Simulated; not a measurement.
An input meant for [AlClH3]- (AlH₃Cl⁻) (charge -1, singlet).

```yaml
crystal:
  periodic: [true, true, true]
  atoms:
    - {symbol: Al, position_ang: [-0.000993, 0.001608, -0.159642]}
    - {symbol: Cl, position_ang: [0.012840, -0.021090, 2.079998]}
    - {symbol: H, position_ang: [1.551889, 0.011589, -0.649730]}
    - {symbol: H, position_ang: [-0.786163, 1.351353, -0.621662]}
    - {symbol: H, position_ang: [-0.777573, -1.343460, -0.648954]}
basis:
  gaussian: {orbitals: x2c-TZVPPall}
total_charge: -1
hamiltonian: {xc: {name: wPBEh}}
scf: {omitted_lower_state_checks: [starts]}
output: {forces: true}
```

```sh
$ dft run in.yaml --threads 4 --pin off --events-out ev --progress --plain --max-ram 3916MiB
```

Shortened log:

```
Error: YAML parse error: error: line 2 column 3: crystal: missing field `lattice` (a structure is typed as `lattice` and `atoms`, a molecule's as `atoms` in Å alone, or read from a run's directory, `checkpoint`)
 --> <input>:2:3
1 | crystal:
2 |   periodic: [true, true, true]
3 |   atoms:
4 |     - {symbol: Al, position_ang: [-0.000993, 0.001608, -0.159642]}
```

(1) Something in this input is off. What?

Results:

(1) The species is marked periodic without a cell. The input was rejected before any iteration.

The run behind this (5 atoms in its input) lasted 0.05 s of wall time on 4 threads of Arm Neoverse V2. The host was shared, and the program was a development build.
